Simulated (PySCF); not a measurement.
Deuteron quadrupole couplings in bicyclo[2.1.0]pentane

Bicyclo[2.1.0]pentane, C₅H₈.
Atom-mapped SMILES: `[CH2:1]1[CH2:2][C@H:3]2[CH2:4][C@@H:5]12` (hydrogens: H6, H7 on C1; H8, H9 on C2; H10 on C3; H11, H12 on C4; H13 on C5)

Structure used (PBE0-D3(BJ)/def2-SVP), in Å, numbered top down from 1:
```
atom  x, y, z in Å
C1    -0.9351   -0.5720   -0.5910
C2    -0.9916    0.6748    0.3340
C3     0.5196    0.8257    0.1968
C4     1.2049   -0.4245    0.6471
C5     0.5752   -0.3968   -0.7087
H6    -1.2768   -1.5301   -0.1649
H7    -1.4631   -0.4073   -1.5409
H8    -1.5507    1.5041   -0.1221
H9    -1.3686    0.5232    1.3592
H10    1.0577    1.7727    0.1021
H11    0.7678   -1.0362    1.4466
H12    2.2974   -0.3844    0.6595
H13    1.1634   -0.5491   -1.6177
```

Level: PBE0/pcSseg-1 (PySCF, non-relativistic); Q(2H) = 0.00286 b; rigid geometry, the same for H and D, with no vibrational averaging.

Question: Rank these positions by the coupling χzz of a deuteron there, largest first.
A. H6 (methylene hydrogen)
B. H12 (methylene hydrogen)
C. H11 (methylene hydrogen)

Answer: B (206 kHz), C (201 kHz), A (194 kHz).

Q: Give the electric field gradient Vzz (the principal value of largest size), its asymmetry and the 2H coupling at each hydrogen.

A: 
```
atom  bonded to  bond length (Å)  Vzz (au)     η  χzz (kHz)
  H6         C1            1.103    0.2885  0.00        194
  H7         C1            1.099    0.2939  0.01        198
  H8         C2            1.099    0.2940  0.01        198
  H9         C2            1.103    0.2885  0.00        194
 H10         C3            1.093    0.3087  0.08        207
 H11         C4            1.097    0.2986  0.08        201
 H12         C4            1.093    0.3067  0.08        206
 H13         C5            1.093    0.3087  0.08        207
```

Q: Give the 2H NMR doublet splittings at H8 for a magnetic field along the z, y and x axes of the gradient: 3χ/2, 3χ(1 + η)/4, 3χ(1 − η)/4.

A: With |χ| = 197.6 kHz and η = 0.005: 296, 149 and 147 kHz, to first order and without motion.

Isolated species at its PBE0-D3(BJ)/def2-SVP geometry, gas phase. With a basis this small, the couplings can be 20 % off.

Run time: the PBE0/pcSseg-1 NMR shielding run behind this (13 atoms in its input) took 6.3 s on one thread (processor not recorded).
